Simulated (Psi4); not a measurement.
# C3H2F+ (SMILES Fc1c[cH+]1) in Psi4

Aim: a single-point energy of C3H2F+.

Program for the calculation: Psi4 1.11.

## 1. The molecule

The species is C3H2F+ (6 atoms), meant as a singlet with charge +1. SMILES: `Fc1c[cH+]1`. The coordinates come from a GFN2-xTB relaxation.

Bond lengths: F1–C2 1.251 Å, C2–C3 1.384 Å, C2–C4 1.384 Å, C3–C4 1.382 Å, C3–H5 1.077 Å, C4–H6 1.077 Å. Angles: F1–C2–C3 150.1°, F1–C2–C4 150.0°, C3–C2–C4 59.9°, C2–C3–C4 60.1°, C2–C4–C3 60.1°, C2–C3–H5 150.5°, C4–C3–H5 149.5°, C2–C4–H6 150.6°, C3–C4–H6 149.4°.

## 2. The run

File c3h2f.dat:

```
memory 1600 mb

molecule {
  1 1
  F     -0.88191629    -3.46388688     1.36581845
  C     -0.33642794    -1.32380984     0.52198015
  C      1.24754050     0.23188829    -0.86163952
  C     -0.87698410     1.22507165     0.28805095
  H      2.91038610     0.50104198    -2.00273175
  H     -2.06257937     2.82971369     0.68854061
  units bohr
  symmetry c1
  no_reorient
  no_com
}

set reference rhf
set scf_type pk
set maxiter 6

E, wfn = energy('acpf/6-31G', return_wfn=True)
print_variables()
```

Launch:

```
$ psi4 -n 1 c3h2f.dat c3h2f.out
```

c3h2f.out:

```text
Psi4 1.11 release

   => Loading Basis Set <=

    Name: 6-31G
    Role: ORBITAL
    Keyword: BASIS

         ---------------------------------------------------------
                                   SCF
                              RHF Reference
                        1 Threads,   1525 MiB Core
         ---------------------------------------------------------

  ==> Geometry <==

    Molecular point group: c1
    Full point group: C1

    Geometry (in Bohr), charge = 1, multiplicity = 1:

       Center              X                  Y                   Z               Mass
    ------------   -----------------  -----------------  -----------------  -----------------
         F           -0.881916290000    -3.463886880000     1.365818450000    18.998403162730
         C           -0.336427940000    -1.323809840000     0.521980150000    12.000000000000
         C            1.247540500000     0.231888290000    -0.861639520000    12.000000000000
         C           -0.876984100000     1.225071650000     0.288050950000    12.000000000000
         H            2.910386100000     0.501041980000    -2.002731750000     1.007825032230
         H           -2.062579370000     2.829713690000     0.688540610000     1.007825032230

  Running in c1 symmetry.

  Rotational constants: A =      1.00710  B =      0.18456  C =      0.15597 [cm^-1]
  Rotational constants: A =  30192.15269  B =   5532.88552  C =   4675.98457 [MHz]
  Nuclear repulsion =  100.791066897334616

  Charge       = 1
  Multiplicity = 1
  Electrons    = 28
  Nalpha       = 14
  Nbeta        = 14

  ==> Algorithm <==

  SCF Algorithm Type is PK.
  DIIS enabled.
  MOM disabled.
  Fractional occupation disabled.
  Guess Type is SAD.
  Energy threshold   = 1.00e-08
  Density threshold  = 1.00e-08
  Integral threshold = 1.00e-12

  ==> Primary Basis <==

  Basis Set: 6-31G
    Blend: 6-31G
    Number of shells: 24
    Number of basis functions: 40
    Number of Cartesian functions: 40
    Spherical Harmonics?: false
    Max angular momentum: 1

  ==> Integral Setup <==

  Using in-core PK algorithm.
   Calculation information:
      Number of atoms:                   6
      Number of AO shells:              24
      Number of primitives:             64
      Number of atomic orbitals:        40
      Number of basis functions:        40

      Integral cutoff                 1.00e-12
      Number of threads:                 1

  Performing in-core PK
  Using 673220 doubles for integral storage.
  We computed 43657 shell quartets total.
  Whereas there are 45150 unique shell quartets.

  ==> DiskJK: Disk-Based J/K Matrices <==

    J tasked:                  Yes
    K tasked:                  Yes
    wK tasked:                  No
    Memory [MiB]:             1144
    Schwarz Cutoff:          1E-12

  Minimum eigenvalue in the overlap matrix is 3.2134612447E-03.
  Reciprocal condition number of the overlap matrix is 6.8097825777E-04.
    Using symmetric orthogonalization.

  ==> Pre-Iterations <==

  SCF Guess: Superposition of Atomic Densities via on-the-fly atomic UHF (no occupation information).

   -------------------------
    Irrep   Nso     Nmo
   -------------------------
     A         40      40
   -------------------------
    Total      40      40
   -------------------------

  ==> Iterations <==

                        Total Energy        Delta E     RMS |[F,P]|

   @RHF iter SAD:  -213.70290453271190   -2.13703e+02   0.00000e+00
   @RHF iter   1:  -213.66918796106091    3.37166e-02   7.32367e-03 DIIS/ADIIS
   @RHF iter   2:  -213.71549907561177   -4.63111e-02   3.34305e-03 DIIS/ADIIS
   @RHF iter   3:  -213.72376552869429   -8.26645e-03   7.83712e-04 DIIS/ADIIS
   @RHF iter   4:  -213.72441047005205   -6.44941e-04   2.05087e-04 DIIS/ADIIS
   @RHF iter   5:  -213.72446797684057   -5.75068e-05   7.28865e-05 DIIS
   @RHF iter   6:  -213.72447589289703   -7.91606e-06   2.87197e-05 DIIS

PsiException: Could not converge SCF iterations in 6 iterations.

  Failed to converge.

psi4.driver.p4util.exceptions.SCFConvergenceError: Could not converge SCF iterations in 6 iterations.

Printing out the relevant lines from the Psithon --> Python processed input file:
    """)
    core.IO.set_default_namespace("")
    core.set_global_option("REFERENCE", "rhf")
    core.set_global_option("SCF_TYPE", "pk")
    core.set_global_option("MAXITER", 6)
--> E, wfn = energy('acpf/6-31G', return_wfn=True)
    print_variables()

!-----------------------------------------------------!
!                                                     !
!  Could not converge SCF iterations in 6 iterations. !
!                                                     !
!-----------------------------------------------------!

    Psi4 run time: 0:00:00.81
```

It took 1.7 s on 1 thread of Intel Xeon 6975P-C (Granite Rapids), shared host; peak memory 0.19 GiB.

## 3. Diagnosis

The iterations ended before the threshold was met.

The telling line is `Could not converge SCF iterations in 6 iterations.`. What is wrong: the iteration cap is too low for convergence. To mend it: SCF iteration cap at its default in place of 6.
